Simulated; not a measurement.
Reactions of `OC1CC1`.

Isolated molecules relaxed with PBE0-D4/def2-TZVP; ΔE leaves out vibrations. CCSD(T)/CBS is the MP2 limit (def2-TZVPP, def2-QZVPP) plus CCSD(T) − MP2 in def2-TZVPP, frozen cores. This one scheme is used for every species, atoms too. No spin–orbit coupling; open shells (•) take unrestricted orbitals. Spin–orbit coupling would lower the free atoms: a little for C, O. Each species was taken in one conformer, which may not be the lowest.

| reaction | CCSD(T)/CBS(def2) (kcal/mol) |
| --- | --- |
| `OC1CC1` + NH₃ → `NC1CC1` + H₂O | -4.6 |
| `OC1CC1` → `C=CCO` | -6.2 |
| `OC1CC1` → 3 C• + 6 H• + O• | 951.3 |
| `OC1CC1` → `C1COC1` | ? |
| `OC1CC1` → `[CH]1CC1`• + `[OH]`• | 108.4 |
| `OC1CC1` → `CCC=O` | -18.9 |
| `OC1CC1` → acetone | ? |
| `OC1CC1` + H₂ → `C1CC1` + H₂O | -24.8 |

Question: Fill in the missing values. (Estimate.)

Answer: The calculation gave: `OC1CC1` → `C1COC1`: +4.7 kcal/mol; `OC1CC1` → acetone: -26.4 kcal/mol.

Largest T1 diagnostic: 0.013, for `CC(C)=O`.

Wall-clock times of runs on species here: PBE0-D4/def2-TZVP vibrational analysis (12 runs), 0.15 s to 2.3 min each. They ran on 2 to 4 threads of various AMD EPYC, Arm Neoverse and Intel Xeon processors (where recorded). Some shared hosts; development build.
